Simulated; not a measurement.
A made-up structure of C₃H₅N, closed shell:

```csv
atom,x (Å),y (Å),z (Å)
C1,-1.0188,0.4481,-0.3703
N2,-0.2992,-0.4225,0.5572
C3,0.9687,-0.9671,0.0019
C4,1.1024,0.0058,0.8114
H5,-0.9826,-0.7549,1.2376
H6,-1.5646,1.2043,0.2007
H7,-1.7505,-0.1471,-0.9236
H8,1.2889,-1.7779,-0.6265
H9,1.6298,0.7024,1.4370
```

It is relaxed with PBE-D4/def2-SVP and then PBE0-D4/def2-TZVP. Atoms count as bonded within 1.22 times the sum of their covalent radii (H–H: 0.88 Å). The end point is not checked to be a true minimum.

Q: Does its bonding change? (Judge from chemistry; the calculation decides.)

A: By the calculation: No: no bond forms or breaks.

Where it ends: The first stage lowers the energy by 1.45 eV in 15 steps. It ends as C₃H₅N ([CH2][NH]1[CH][CH]1):
C1  (-1.086, 0.208, -0.260)
N2  (-0.369, -0.621, 0.588)
C3  (0.988, -0.994, 0.131)
C4  (0.917, -0.115, 1.123)
H5  (-0.875, -1.297, 1.144)
H6  (-0.521, 1.020, -0.689)
H7  (-2.158, 0.234, -0.144)
H8  (1.309, -1.066, -0.906)
H9  (1.168, 0.922, 1.338)
(Å)

Labels in which every atom is bracketed show which atoms are joined, not bond orders.

For scale, one of the runs: PBE0-D4/def2-TZVP relaxation, 154 basis functions, launched by `dft run in.yaml --threads 2 --pin off --events-out ev --progress --plain --max-ram 4352MiB`. The run took about 31 s on 2 CPU threads of an Arm Neoverse V2 (shared host).
